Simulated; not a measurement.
Cost and result up the ladder for the cluster C5 (5 atoms). Total charge 0; singlet. Geometry: PBE-D4/def2-SVP.

Cartesian coordinates in Å:
```
C -0.1511 0.9613 0.1194
C 0.6358 0.1273 -0.7353
C 0.7440 -1.2311 -0.7830
C -0.2170 -0.4867 0.2752
C -1.0118 0.6292 1.1236
```

The program on 4 threads of Arm Neoverse V2 on a shared host. Times are rough, and most runs start from the orbitals of an earlier one. No level here is sound enough to serve as a yardstick. Binding counts from free atoms at the same level (C triplet; other spins of the atoms weren't run), without zero-point energy or a counterpoise term.

Correlated methods freeze 5 core orbitals. Another isomer (singlet) lies 2.21 eV lower at PBE0-D4/def2-TZVP; other spin states weren't run for this one.

Run but left out: BHLYP-D4/def2-TZVP, B2PLYP/def2-TZVP (restricted singlet, unstable in another Hartree–Fock run and untested here).

Correlated methods converge slowly with the basis.

```json
{"level": "PBE-D4/def2-TZVP (with forces)", "functions": "155", "wall time": "0.95 s"}
{"level": "PBE0-D4/def2-TZVP", "functions": "155", "wall time": "1 s"}
{"level": "r2SCAN-D4/def2-TZVP", "functions": "155", "wall time": "1.7 s"}
{"level": "CCSD(T)/def2-TZVPP", "functions": "155", "wall time": "12 s"}
```

Problem. Estimate what each level gives for the binding energy per atom (eV).

Solution. 
```
                         level  binding energy per atom (eV)                        remarks
PBE-D4/def2-TZVP (with forces)                          5.27  restricted SCF unstable in HF
             PBE0-D4/def2-TZVP                          4.97  restricted SCF unstable in HF
           r2SCAN-D4/def2-TZVP                          4.89  restricted SCF unstable in HF
            CCSD(T)/def2-TZVPP                          4.60        restricted SCF unstable
```
